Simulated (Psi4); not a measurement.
# BH2F (SMILES BF): MP2/cc-pVTZ

Aim: the vertical ionisation energy of BH2F at MP2/cc-pVTZ, from 2 runs. 

The calculation is run with Psi4 1.11.

1 further run of the same task is left out (set aside as unsound or not needed).

## 1. The molecule

The species is BH2F (4 atoms), meant as a singlet with charge 0. As SMILES, `BF`. Geometry: relaxed at PBE0-D4/def2-TZVP.

Bond lengths: B1–F2 1.317 Å, B1–H3 1.197 Å, B1–H4 1.198 Å. Angles: F2–B1–H3 117.8°, F2–B1–H4 117.8°, H3–B1–H4 124.4°.

## 2. A single-point energy at MP2/cc-pVTZ

bfh2.in reads:

```
memory 1600 MB

molecule system {
  0 1
  B     -0.05158952    -0.00755890    -0.05820356
  F      2.00537736    -0.56068174     1.22813301
  H     -1.91334770    -1.22662123     0.35186700
  H      0.06462863     1.68110036    -1.56015789
  units au
  symmetry c1
  no_reorient
  no_com
}

set {
  puream true
  e_convergence 1e-09
  d_convergence 1e-08
  scf_type pk
  num_frozen_docc 2
  mp2_type conv
}

result, w = energy('mp2/cc-pVTZ', return_wfn=True)
```

Run with:

```sh
$ psi4 -i bfh2.in -o bfh2.out -n 1
```

bfh2.out:

```text
Psi4 1.11 release

   => Loading Basis Set <=

    Name: CC-PVTZ
    Role: ORBITAL
    Keyword: BASIS

         ---------------------------------------------------------
                                   SCF
                              RHF Reference
                        1 Threads,   1525 MiB Core
         ---------------------------------------------------------

  ==> Geometry <==

    Molecular point group: c1
    Full point group: C1

    Geometry (in Bohr), charge = 0, multiplicity = 1:

       Center              X                  Y                   Z               Mass
    ------------   -----------------  -----------------  -----------------  -----------------
         B           -0.051589520000    -0.007558900000    -0.058203560000    11.009305360000
         F            2.005377360000    -0.560681740000     1.228133010000    18.998403162730
         H           -1.913347700000    -1.226621230000     0.351867000000     1.007825032230
         H            0.064628630000     1.681100360000    -1.560157890000     1.007825032230

  Running in c1 symmetry.

  Rotational constants: A =      7.44035  B =      0.52965  C =      0.49458 [cm^-1]
  Rotational constants: A = 223055.98880  B =  15878.44396  C =  14827.28249 [MHz]
  Nuclear repulsion =   27.175758523276198

  Charge       = 0
  Multiplicity = 1
  Electrons    = 16
  Nalpha       = 8
  Nbeta        = 8

  ==> Algorithm <==

  SCF Algorithm Type is PK.
  DIIS enabled.
  MOM disabled.
  Fractional occupation disabled.
  Guess Type is SAD.
  Energy threshold   = 1.00e-09
  Density threshold  = 1.00e-08
  Integral threshold = 1.00e-12

  ==> Primary Basis <==

  Basis Set: CC-PVTZ
    Blend: CC-PVTZ
    Number of shells: 32
    Number of basis functions: 88
    Number of Cartesian functions: 100
    Spherical Harmonics?: true
    Max angular momentum: 3

  ==> Integral Setup <==

  Using in-core PK algorithm.
   Calculation information:
      Number of atoms:                   4
      Number of AO shells:              32
      Number of primitives:             68
      Number of atomic orbitals:       100
      Number of basis functions:        88

      Integral cutoff                 1.00e-12
      Number of threads:                 1

  Performing in-core PK
  Using 15338972 doubles for integral storage.
  We computed 139656 shell quartets total.
  Whereas there are 139656 unique shell quartets.

  ==> DiskJK: Disk-Based J/K Matrices <==

    J tasked:                  Yes
    K tasked:                  Yes
    wK tasked:                  No
    Memory [MiB]:             1144
    Schwarz Cutoff:          1E-12

  Minimum eigenvalue in the overlap matrix is 2.2083238275E-03.
  Reciprocal condition number of the overlap matrix is 4.3174946048E-04.
    Using symmetric orthogonalization.

  ==> Pre-Iterations <==

  SCF Guess: Superposition of Atomic Densities via on-the-fly atomic UHF (no occupation information).

   -------------------------
    Irrep   Nso     Nmo
   -------------------------
     A         88      88
   -------------------------
    Total      88      88
   -------------------------

  ==> Iterations <==

                        Total Energy        Delta E     RMS |[F,P]|

   @RHF iter SAD:  -124.53944272510887   -1.24539e+02   0.00000e+00
   @RHF iter   1:  -125.35083280000921   -8.11390e-01   2.91416e-03 ADIIS/DIIS
   @RHF iter   2:  -125.36607870492639   -1.52459e-02   1.91477e-03 ADIIS/DIIS
   @RHF iter   3:  -125.37325937466514   -7.18067e-03   1.61150e-04 ADIIS/DIIS
   @RHF iter   4:  -125.37342239801600   -1.63023e-04   2.14828e-05 DIIS
   @RHF iter   5:  -125.37342553544717   -3.13743e-06   5.63690e-06 DIIS
   @RHF iter   6:  -125.37342579391158   -2.58464e-07   1.66476e-06 DIIS
   @RHF iter   7:  -125.37342582098820   -2.70766e-08   3.60423e-07 DIIS
   @RHF iter   8:  -125.37342582214785   -1.15965e-09   4.05465e-08 DIIS
   @RHF iter   9:  -125.37342582216091   -1.30598e-11   6.73911e-09 DIIS
  Energy and wave function converged.

  ==> Post-Iterations <==

    Orbital Energies [Eh]
    ---------------------

    Doubly Occupied:

       1A    -26.307908     2A     -7.665727     3A     -1.620648
       4A     -0.793837     5A     -0.706383     6A     -0.675251
       7A     -0.628015     8A     -0.487266

    Virtual:

       9A      0.087303    10A      0.182448    11A      0.220315
      12A      0.237516    13A      0.287077    14A      0.288363
      15A      0.333578    16A      0.491840    17A      0.505312
      18A      0.562029    19A      0.607997    20A      0.639799
      21A      0.718029    22A      0.769375    23A      0.847594
      24A      1.072535    25A      1.072733    26A      1.096276
      27A      1.108257    28A      1.127108    29A      1.230977
      30A      1.287288    31A      1.383319    32A      1.430844
      33A      1.527903    34A      1.601540    35A      1.655503
      36A      1.799125    37A      1.909040    38A      1.929706
      39A      1.991813    40A      2.074165    41A      2.114311
      42A      2.127193    43A      2.129819    44A      2.232524
      45A      2.369505    46A      2.420976    47A      2.529327
      48A      2.565558    49A      2.696280    50A      2.833438
      51A      2.962943    52A      3.242022    53A      3.304460
      54A      3.345755    55A      3.393789    56A      3.660463
      57A      3.826333    58A      3.862843    59A      3.979415
      60A      4.194055    61A      4.225935    62A      4.242281
      63A      4.351062    64A      4.522464    65A      4.597151
      66A      4.680067    67A      4.695241    68A      4.834120
      69A      4.950269    70A      5.135252    71A      5.170927
      72A      5.312475    73A      5.885546    74A      5.993650
      75A      7.393055    76A      7.394556    77A      7.514123
      78A      7.527488    79A      7.604373    80A      7.652738
      81A      7.836283    82A      8.893190    83A      8.966930
      84A      9.042748    85A      9.394467    86A      9.544763
      87A      9.845943    88A     12.177303

    Final Occupation by Irrep:
              A
    DOCC [     8 ]
    NA   [     8 ]
    NB   [     8 ]

  @RHF Final Energy:  -125.37342582216091

   => Energetics <=

    Nuclear Repulsion Energy =             27.1757585232761976
    One-Electron Energy =                -227.3282966458328360
    Two-Electron Energy =                  74.7791123003957381
    Total Energy =                       -125.3734258221609110

Computation Completed

Properties will be evaluated at   0.000000,   0.000000,   0.000000 [a0]

Properties computed using the SCF density matrix

 Multipole Moments:

 ------------------------------------------------------------------------------------
     Multipole            Electronic (a.u.)      Nuclear  (a.u.)        Total (a.u.)
 ------------------------------------------------------------------------------------

 L = 1.  Multiply by 2.5417464519 to convert [e a0] to [Debye]
 Dipole X            :        -16.2626767           15.9417296           -0.3209471
 Dipole Y            :          4.7156803           -4.6294510            0.0862292
 Dipole Z            :         -9.7545082            9.5538884           -0.2006198
 Magnitude           :                                                    0.3881892

 ------------------------------------------------------------------------------------

	total time  =          2 seconds =       0.03 minutes
 MINTS: Wrapper to libmints.

   Calculation information:
      Number of threads:                 1
      Number of atoms:                   4
      Number of AO shells:              32
      Number of SO shells:              32
      Number of primitives:             68
      Number of atomic orbitals:       100
      Number of basis functions:        88

      Number of irreps:                  1
      Integral cutoff                 1.00e-12
      Number of functions per irrep: [  88 ]

 OEINTS: Overlap, kinetic, potential, dipole, and quadrupole integrals
         stored in file 35.

      Computing two-electron integrals...done
      Computed 7463504 non-zero two-electron integrals.
        Stored in file 33.

  Module OCC Options:
  ----------------------------------------------------------------------------
  ACTIVE                        => (empty)
  BASIS_RELATIVISTIC            => (empty)
  BENCH                         => (empty)
  CACHELEVEL                    => (empty)
  CCL_ENERGY                    => (empty)
  CC_MAXITER                    => (empty)
  CC_TYPE                       => (empty)
  CEPA_OS_SCALE                 => (empty)
  CEPA_SOS_SCALE                => (empty)
  CEPA_SS_SCALE                 => (empty)
  CEPA_TYPE                     => (empty)
  CI_TYPE                       => (empty)
  CUBEPROP_BASIS_FUNCTIONS      => (empty)
  CUBEPROP_FILEPATH             => (empty)
  CUBEPROP_ISOCONTOUR_THRESHOLD => (empty)
  CUBEPROP_ORBITALS             => (empty)
  CUBEPROP_TASKS                => (empty)
  CUBIC_BASIS_TOLERANCE         => (empty)
  CUBIC_BLOCK_MAX_POINTS        => (empty)
  CUBIC_GRID_OVERAGE            => (empty)
  CUBIC_GRID_SPACING            => (empty)
  CUTOFF                        => (empty)
  DDX                           => (empty)
  DEBUG                         => (empty)
  DERTYPE                       => (empty)
  DF_BASIS_CC                   => (empty)
  DIE_IF_NOT_CONVERGED          => (empty)
  DIIS_MAX_VECS                 => (empty)
  DIIS_MIN_VECS                 => (empty)
  DKH_ORDER                     => (empty)
  DOCC                          => (empty)
  DO_DIIS                       => (empty)
  DO_LEVEL_SHIFT                => (empty)
  DO_SCS                        => (empty)
  DO_SOS                        => (empty)
  E3_SCALE                      => (empty)
  EA_POLES                      => (empty)
  EKT_EA                        => (empty)
  EKT_IP                        => (empty)
  EP_EA_POLES                   => (empty)
  EP_IP_POLES                   => (empty)
  EP_MAXITER                    => (empty)
  EXTERNAL_POTENTIAL_SYMMETRY   => (empty)
  E_CONVERGENCE                 => 1e-09           !
  FREEZE_CORE                   => (empty)
  FREEZE_CORE_POLICY            => (empty)
  FROZEN_DOCC                   => (empty)
  FROZEN_UOCC                   => (empty)
  INTEGRAL_PACKAGE              => (empty)
  IP_POLES                      => (empty)
  LEVEL_SHIFT                   => (empty)
  LITERAL_CFOUR                 => (empty)
  LS_THC_BASIS_TOLERANCE        => (empty)
  LS_THC_DF                     => (empty)
  LS_THC_PRUNING_SCHEME         => (empty)
  LS_THC_RADIAL_POINTS          => (empty)
  LS_THC_SPHERICAL_POINTS       => (empty)
  LS_THC_S_EPSILON              => (empty)
  LS_THC_WEIGHTS_TOLERANCE      => (empty)
  MAT_NUM_COLUMN_PRINT          => (empty)
  MAX_MOGRAD_CONVERGENCE        => (empty)
  MAX_RADIAL_MOMENT             => (empty)
  MBIS_D_CONVERGENCE            => (empty)
  MBIS_MAXITER                  => (empty)
  MBIS_PRUNING_SCHEME           => (empty)
  MBIS_RADIAL_POINTS            => (empty)
  MBIS_SPHERICAL_POINTS         => (empty)
  MOGRAD_DAMPING                => (empty)
  MOLDEN_WITH_VIRTUAL           => (empty)
  MO_MAXITER                    => (empty)
  MO_READ                       => (empty)
  MO_STEP_MAX                   => (empty)
  MO_WRITE                      => (empty)
  MP2_OS_SCALE                  => (empty)
  MP2_SOS_SCALE                 => (empty)
  MP2_SOS_SCALE2                => (empty)
  MP2_SS_SCALE                  => (empty)
  MP2_TYPE                      => CONV            !
  MP_TYPE                       => (empty)
  NAT_ORBS                      => (empty)
  NUM_FROZEN_DOCC               => 2               !
  NUM_FROZEN_UOCC               => (empty)
  NUM_GPUS                      => (empty)
  OCC_ORBS_PRINT                => (empty)
  OEPROP                        => (empty)
  OPT_METHOD                    => (empty)
  ORBITAL_OPTIMIZER_PACKAGE     => (empty)
  ORB_OPT                       => FALSE           !
  ORB_RESP_SOLVER               => (empty)
  ORTH_TYPE                     => (empty)
  OS_SCALE                      => (empty)
  PARENT_SYMMETRY               => (empty)
  PCG_BETA_TYPE                 => (empty)
  PCG_CONVERGENCE               => (empty)
  PCG_MAXITER                   => (empty)
  PCM                           => (empty)
  PE                            => (empty)
  PRINT                         => (empty)
  PRINT_NOONS                   => (empty)
  PROPERTIES                    => (empty)
  PROPERTIES_ORIGIN             => (empty)
  PUREAM                        => TRUE            !
  QC_MODULE                     => (empty)
  RAS1                          => (empty)
  RAS2                          => (empty)
  RAS3                          => (empty)
  RAS4                          => (empty)
  RELATIVISTIC                  => (empty)
  RELAXED                       => (empty)
  REMP_A                        => (empty)
  RESTRICTED_DOCC               => (empty)
  RESTRICTED_UOCC               => (empty)
  RMS_MOGRAD_CONVERGENCE        => (empty)
  R_CONVERGENCE                 => (empty)
  SCF_TYPE                      => PK              !
  SCREENING                     => (empty)
  SCS_TYPE                      => (empty)
  SOCC                          => (empty)
  SOS_TYPE                      => (empty)
  SPIN_SCALE_TYPE               => NONE            !
  SS_SCALE                      => (empty)
  SYMMETRIZE                    => (empty)
  TPDM_ABCD_TYPE                => (empty)
  WFN                           => (empty)
  WFN_TYPE                      => OMP2            !
  WRITER_FILE_LABEL             => (empty)
  ZORA_BASIS_TOLERANCE          => (empty)
  ZORA_NR_DEBUG                 => (empty)
  ZORA_PRUNING_SCHEME           => (empty)
  ZORA_RADIAL_POINTS            => (empty)
  ZORA_SPHERICAL_POINTS         => (empty)

 ==============================================================================
 ==============================================================================
 ==============================================================================

                             MP2

 ==============================================================================
 ==============================================================================
 ==============================================================================

	MO spaces per irreps...

	IRREP   FC    OCC   VIR  FV
	==============================
	   A     2     6    80    0
	==============================

	Memory is   1600 MB
	Cost of iabc is     24 MB
	Cost of abcd is    312 MB
	Switching to the incore algorithm for iabc..
	Switching to the incore algorithm for abcd..

	Computing MP2 energy using SCF MOs (Canonical MP2)...
	==============================================================================
	Nuclear Repulsion Energy (a.u.)    :    27.17575852327620
	SCF Energy (a.u.)                  :  -125.37342582216091
	REF Energy (a.u.)                  :  -125.37342582216091
	Alpha-Alpha Contribution (a.u.)    :    -0.04121483022313
	Alpha-Beta Contribution (a.u.)     :    -0.27522599645496
	Beta-Beta Contribution (a.u.)      :    -0.04121483022313
	Scaled_SS Correlation Energy (a.u.):    -0.02747655348208
	Scaled_OS Correlation Energy (a.u.):    -0.33027119574596
	SCS-MP2 Total Energy (a.u.)        :  -125.73117357138895
	SOS-MP2 Total Energy (a.u.)        :  -125.70369701790688
	SCSN-MP2 Total Energy (a.u.)       :  -125.51850202454632
	SCS-MP2-VDW Total Energy (a.u.)    :  -125.76692992784641
	SOS-PI-MP2 Total Energy (a.u.)     :  -125.75874221719786
	MP2 Correlation Energy (a.u.)      :    -0.35765565690122
	MP2 Total Energy (a.u.)            :  -125.73108147906213
	==============================================================================

	total time  =          2 seconds =       0.03 minutes

    Psi4 run time: 0:00:03.73
```

It took 5.1 s on 1 thread of Intel Xeon Platinum 8275CL at 3.00GHz (Skylake/Cascade Lake), shared host; peak memory 0.45 GiB.

(Part 1 of 2 ends here.)
